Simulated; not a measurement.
The input, for the program:

```yaml
crystal:
  periodic: [false, false, false]
  atoms:
    - {symbol: B, position_ang: [-0.015433, -0.009008, 1.187099]}
    - {symbol: O, position_ang: [-0.016266, -0.025151, -0.096125]}
    - {symbol: H, position_ang: [0.031698, 0.034159, -1.090974]}
basis:
  gaussian: {orbitals: def2-SVPD, fitting: {mean_field: def2-universal-jkfit}}
magnetization: {spin_polarized: true, initial_magnetization: 0}
correlation: {method: mp2, electrons: outside_noble_gas}
```

```sh
$ dft run in.yaml --threads 1 --pin off --events-out ev --progress --plain --max-ram 2393MiB
```

Question: Roughly how long does this take on 1 thread of Arm Neoverse N1, shared host, and how much host memory?

Answer: 0.36 s wall and 0.07 GiB.

```
170 factors; integrals over basis functions are off by at most 2.4e-1 eV
mean field evaluation 1: about -2719.9922 eV, gradient 2.1e1 eV
mean field evaluation 2: about -2720.9856 eV, gradient 1.4e1 eV
mean field evaluation 4: about -2721.6464 eV, gradient 2.8e-1 eV
mean field evaluation 8: about -2721.6476 eV, gradient 2.3e-6 eV
mean field evaluation 16: about -2721.6408 eV, gradient 2.4e-1 eV
mean field -2721.64760327 eV, -100.0187046213 hartree, gradient 2.3e-6 eV, S^2 0.000000; 4 other end points of the search recorded, 0 dependent functions left out
2 core orbitals not correlated: weight in the atoms' cores, before any rotation towards them, 1.000 or more for the frozen orbitals, at most 0.000 for the correlated occupied ones
reference -2721.64760327 eV, -100.0187046213 hartree; 5, 5 occupied and 44, 44 virtual orbitals, 170 factors
second order -7.12853184 eV of doubles, -0.00000000 eV of singles
Total energy: -2728.77613511 eV, -100.2806733344 hartree
```
